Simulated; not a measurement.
Input for the program: R-SVWN5/def2-TZVPPD on SiH4 (SMILES [SiH4]). Files ending in .json are basis or fitting sets from the Basis Set Exchange.

Input:
```yaml
crystal:
  periodic: [false, false, false]
  atoms:
    - {symbol: Si, position_ang: [-0.08818245, 0.04291296, 3.73985581]}
    - {symbol: H, position_ang: [0.44017112, -1.26820586, 3.30222162]}
    - {symbol: H, position_ang: [-1.44211096, 0.24398247, 3.17755643]}
    - {symbol: H, position_ang: [0.80904705, 1.12090152, 3.26807717]}
    - {symbol: H, position_ang: [-0.16014441, 0.07524157, 5.21861251]}
basis:
  gaussian:
    orbitals: def2-TZVPPD.json
hamiltonian:
  xc: {name: SVWN5}
scf: {lower_state_search: off}
```

It printed:

```
WARN dft: RAYON_NUM_THREADS=1 ignored (pool sized by the plan → 1); use --threads N
Functional definition: SVWN5
these checks for a lower state are left out or cut short: stability, starts, cluster_reference, orbital_swaps, neighbouring_geometries, increment
integrals: 0.02 GiB planned
541 factors; their error is unknown
mean field: 0.26 GiB planned
mean field evaluation 1: about -7908.6641 eV, gradient 1.6e1 eV
mean field evaluation 2: about -7909.3010 eV, gradient 1.0e1 eV
mean field evaluation 4: about -7909.6810 eV, gradient 1.7e-1 eV
mean field evaluation 8: about -7909.6675 eV, gradient 2.5e-1 eV
mean field -7909.66756478 eV, -290.6749216402 hartree, gradient 3.7e-6 eV, S^2 0.000000; 0 other end points of the search recorded, 0 dependent functions left out
reference -7909.66759717 eV, -290.6749228308 hartree; 9, 9 occupied and 107, 107 virtual orbitals, 541 factors
Total energy: -7909.66759717 eV, -290.6749228308 hartree
Checks for a lower state left out: stability, starts, cluster_reference, orbital_swaps, neighbouring_geometries, increment
```

The run converged.

Cost: about 0.6 core-seconds (a rough figure).
